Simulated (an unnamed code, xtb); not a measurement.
## CH4BO−: which of two isomers lies lower

We compare I, `C=[BH-]O`, a singlet, with II, `[BH3-]C=O`, a singlet. Both are isolated ions in the gas phase, relaxed with PBE0-D3(BJ)/def2-SVPD; the shapes shown needn't be the lowest conformers.

I (Å):

| atom | x (Å) | y (Å) | z (Å) |
| --- | --- | --- | --- |
| C | 0.0321 | 1.0044 | -0.7717 |
| B | -0.0973 | -0.2676 | -0.0589 |
| O | -1.1492 | -1.2279 | -0.2666 |
| H | -0.6747 | 1.3509 | -1.5460 |
| H | 0.6946 | -0.6522 | 0.8059 |
| H | 0.8498 | 1.7127 | -0.5856 |
| H | -1.7272 | -0.8726 | -0.9459 |

II (Å):

```yaml
atoms:
  - { symbol: C, position_ang: [1.2983, 1.4491, -0.6446] }
  - { symbol: B, position_ang: [0.9740, 0.2820, 0.3957] }
  - { symbol: O, position_ang: [1.8959, 2.5109, -0.5040] }
  - { symbol: H, position_ang: [1.4032, 0.4955, 1.5339] }
  - { symbol: H, position_ang: [-0.2637, 0.1419, 0.3796] }
  - { symbol: H, position_ang: [1.4482, -0.7592, -0.0970] }
  - { symbol: H, position_ang: [0.9018, 1.2551, -1.7009] }
```

**Question.** Estimate which is lower in electronic energy at CCSD(T)/def2-SVPD + ΔMP2/def2-TZVPPD, and by roughly how much.

**Answer.** The CCSD(T)/def2-SVPD + ΔMP2/def2-TZVPPD calculation puts structure I lower, by 0.731 eV.

Level by level:

| level | geometry | E(II) − E(I) (eV) | departure from the last row (eV) | job, with rough time for the two |
| --- | --- | --- | --- | --- |
| GFN2-xTB | GFN2-xTB | −0.395 | −1.126 | optimisation |
| HF/STO-3G | GFN2-xTB | −0.477 | −1.209 | single point, 0.3 s |
| r2SCAN-D4/def2-SVPD | GFN2-xTB | +0.569 | −0.163 | single point, 4.6 s |
| PBE0-D3(BJ)/def2-SVPD | PBE0-D3(BJ)/def2-SVPD | +0.589 | −0.143 | optimisation, 23 s |
| HF/def2-SVPD | PBE0-D3(BJ)/def2-SVPD | +0.632 | −0.100 | part of the CCSD(T) run |
| MP2/def2-SVPD | PBE0-D3(BJ)/def2-SVPD | +0.755 | +0.024 | part of the CCSD(T) run |
| CCSD(T)/def2-SVPD | PBE0-D3(BJ)/def2-SVPD | +0.623 | −0.108 | single point |
| CCSD(T)/def2-SVPD + ΔMP2/def2-TZVPPD | PBE0-D3(BJ)/def2-SVPD | +0.731 |  | single point, 23 s |

As drawn, II has 1 C–B, 1 C=O, 2 B–H in place of 1 C=B, 1 B–O, 1 C–H, 1 O–H.

GFN2-xTB, HF/STO-3G put the two in the other order. The largest departure from CCSD(T)/def2-SVPD + ΔMP2/def2-TZVPPD is that of HF/STO-3G, 1.209 eV. The last row adds to CCSD(T) the change of the MP2 difference between the two basis sets, here +0.108 eV.

With harmonic frequencies from PBE0-D3(BJ)/def2-SVPD (ideal gas, rigid rotor, one conformer each, 1000 K, 1 atm): the zero-point term adds −0.124 eV; ΔH is +0.603 and ΔG +0.587 eV.

The correlated steps freeze 3 core orbitals. Codes used: unnamed code, xtb 6.7.1; the last row on 1 thread of Intel(R) Xeon(R) Platinum 8259CL CPU @ 2.50GHz (Skylake/Cascade Lake) on a shared host.

Wall time of the runs with 7 atoms in the input: unnamed code (12 runs), 0.14 to 61 s each. They ran on one thread of Intel Xeon Platinum 8259CL (Skylake/Cascade Lake). The machines were shared with other jobs. The unnamed code was a development build.
